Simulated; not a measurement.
We consider rock-salt HfN, described by PBEsol (PAW).

Run with plane-wave cutoff 520 eV, 24×24×24 k mesh, Fermi–Dirac smearing of a width set by the program, scalar-relativistic PAW data made under PBE.

Computed at the level's own relaxed cell.

Hill averages of the elastic tensor: K = 284.1 GPa, G = 166.2 GPa. Volume 11.400 Å³/atom, mean atomic mass 96.248 u.

Question: Work out the density, the sound velocities of a polycrystal and the elastic Debye temperature, and Pugh's ratio at this level.

Answer: ρ = 1.66054 × 96.248/11.400 = 14.020 g/cm³. v_l = √[(K + 4G/3)/ρ] = 6.006 km/s and v_t = √(G/ρ) = 3.443 km/s. The mean follows from 3/v_m³ = 1/v_l³ + 2/v_t³: v_m = 3.825 km/s. Θ_D = (ħ/k_B) v_m (6π²/V)^(1/3) = 76.38 K Å s/km × 3.825 × 1.7319 Å⁻¹ = 506 K, counting all atoms of the cell. K/G = 1.71, to be set beside Pugh's rough bound of 1.75 between brittle and ductile metals.
